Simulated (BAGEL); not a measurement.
# CH2S− (SMILES [CH2][S-]): UHF/STO-3G (density fitting with qzvpp-jkfit)

Aim: the vertical ionisation energy of CH2S− at UHF/STO-3G (density fitting with qzvpp-jkfit), from 2 runs. 

Program for the calculation: BAGEL 1.2.2.

3 further runs of the same task are left out: 1 that didn't finish, 2 set aside as unsound or not needed.

### Step 1. The system as given

CH2S−: 4 atoms, total charge -1, spin state doublet. SMILES: `[CH2][S-]`. The shape is that of a GFN2-xTB optimisation.

Bond lengths: C1–S2 1.701 Å, C1–H3 1.088 Å, C1–H4 1.088 Å. Angles: S2–C1–H3 117.7°, S2–C1–H4 117.7°, H3–C1–H4 115.3°.

### Step 2. A single-point energy at UHF/STO-3G (density fitting with qzvpp-jkfit)

File input.json:

```json
{ "bagel" : [

{
  "title" : "molecule",
  "basis" : "sto-3g",
  "df_basis" : "qzvpp-jkfit",
  "angstrom" : "true",
  "geometry" : [
    { "atom" : "C", "xyz" : [       0.120820,      -0.185020,       0.041880 ] },
    { "atom" : "S", "xyz" : [      -0.351220,       1.263980,       0.798430 ] },
    { "atom" : "H", "xyz" : [      -0.636130,      -0.955650,      -0.091780 ] },
    { "atom" : "H", "xyz" : [       0.866540,      -0.123310,      -0.748530 ] }
  ]
},

{
  "title" : "uhf",
  "charge" : -1,
  "nopen" : 1
},

{
  "title" : "print",
  "file" : "orbitals.molden",
  "orbitals" : "true"
}

]}
```

Started as:

```sh
$ BAGEL_NUM_THREADS=1 BAGEL input.json > input.out
```

The log of the run:

```text
* using 1 threads per process

  ===============================================================
  ===============================================================

  *** Geometry ***

  { "atom" : "C", "xyz" : [      0.228317,     -0.349637,      0.079142 ] },
  { "atom" : "S", "xyz" : [     -0.663710,      2.388576,      1.508814 ] },
  { "atom" : "H", "xyz" : [     -1.202111,     -1.805917,     -0.173439 ] },
  { "atom" : "H", "xyz" : [      1.637523,     -0.233022,     -1.414517 ] },

  Number of auxiliary basis functions:      239

  Since a DF basis is specified, we compute 2- and 3-index integrals:
    o Being stored without compression. Storage requirement is 0.000 GB

  Number of basis functions:       16
  Number of electrons      :       24

    * METHOD: MOLECULE                             0.03

  *** Open-shell HF ***

  === Nuclear Repulsion ===
    43.0111782292

      * DIIS with orbital gradients will be used.

  === UHF iteration (sto-3g) ===
      0       -431.45018364          0.03139962           0.00
      1       -431.48400066          0.00856763           0.00
      2       -431.48631211          0.00255095           0.00
      3       -431.48666137          0.00087487           0.00
      4       -431.48680547          0.00045146           0.00
      5       -431.48688382          0.00027580           0.00
      6       -431.48690602          0.00009247           0.00
      7       -431.48690902          0.00005266           0.00
      8       -431.48691024          0.00001040           0.00
      9       -431.48691027          0.00000415           0.00
     10       -431.48691028          0.00000113           0.00
     11       -431.48691029          0.00000057           0.00
     12       -431.48691029          0.00000016           0.00
     13       -431.48691029          0.00000008           0.00
     14       -431.48691029          0.00000006           0.00
     15       -431.48691029          0.00000003           0.00
     16       -431.48691029          0.00000001           0.00
    * SCF iteration converged.

    * S^2 (UHF) is 0.7575

    * Permanent dipole moment:
           (    0.045023,     0.013611,     0.120311) a.u.

    * METHOD: UHF                                  0.10

    * METHOD: PRINT                                0.00

  ===============================================================
```

Wall time 0.28 s (1 thread of Arm Neoverse V2, shared host).

### Step 3. Singlet neutral CH2S at the same level

Changes to input.json since step 2:

```diff
@@ -15,13 +15,5 @@
 
-{
-  "title" : "uhf",
-  "charge" : -1,
-  "nopen" : 1
-},
+{ "title" : "hf" },
 
-{
-  "title" : "print",
-  "file" : "orbitals.molden",
-  "orbitals" : "true"
-}
+{ "title" : "print", "file" : "orbitals.molden", "orbitals" : "true" }
```

Started as:

```sh
$ BAGEL_NUM_THREADS=1 BAGEL input.json > input.out
```

The log of the run:

```text
* using 1 threads per process

  ===============================================================
  ===============================================================

  *** Geometry ***

  { "atom" : "C", "xyz" : [      0.228317,     -0.349637,      0.079142 ] },
  { "atom" : "S", "xyz" : [     -0.663710,      2.388576,      1.508814 ] },
  { "atom" : "H", "xyz" : [     -1.202111,     -1.805917,     -0.173439 ] },
  { "atom" : "H", "xyz" : [      1.637523,     -0.233022,     -1.414517 ] },

  Number of auxiliary basis functions:      239

  Since a DF basis is specified, we compute 2- and 3-index integrals:
    o Being stored without compression. Storage requirement is 0.000 GB

  Number of basis functions:       16
  Number of electrons      :       24

    * METHOD: MOLECULE                             0.03

  *** RHF ***

  === Nuclear Repulsion ===
    43.0111782292

      * DIIS with orbital gradients will be used.

  === RHF iteration (sto-3g) ===
      0       -431.53793041          0.03439423           0.00
      1       -431.57666977          0.03046496           0.00
      2       -431.64440148          0.00179522           0.00
      3       -431.64498716          0.00057548           0.00
      4       -431.64508022          0.00027463           0.00
      5       -431.64509786          0.00001992           0.00
      6       -431.64509795          0.00000175           0.00
      7       -431.64509795          0.00000069           0.00
      8       -431.64509795          0.00000024           0.00
      9       -431.64509795          0.00000004           0.00
     10       -431.64509795          0.00000002           0.00
     11       -431.64509795          0.00000001           0.00
    * SCF iteration converged.

    * Permanent dipole moment:
           (   -0.032266,     0.257829,     0.252984) a.u.

    * METHOD: HF                                   0.06

    * METHOD: PRINT                                0.00

  ===============================================================
```

Run time: 0.24 s. Hardware: 1 thread of Arm Neoverse V2, shared host.

### Step 4. Summary of results

At UHF/STO-3G (density fitting with qzvpp-jkfit):

| quantity | value |
| --- | --- |
| doublet CH2S−: total energy | -431.48691 Eh |
| doublet CH2S−: ⟨S²⟩ | 0.757 |
| singlet neutral CH2S: total energy | -431.64510 Eh |
| singlet neutral CH2S: dipole moment | 0.92 D |
| singlet neutral CH2S: HOMO energy | -6.56 eV |
| singlet neutral CH2S: LUMO energy | 4.95 eV |
| singlet neutral CH2S: HOMO–LUMO gap | 11.51 eV |
| vertical detachment energy (to the singlet neutral) | -4.305 eV |

The species is unbound against losing an electron at this level, by 4.30 eV (−99 kcal/mol); missing correlation or diffuse functions can give that sign where the real anion is bound. Only the singlet of the ionised species was computed; a triplet could lie lower. In a minimal basis such a difference can be off by several eV, whatever the method.
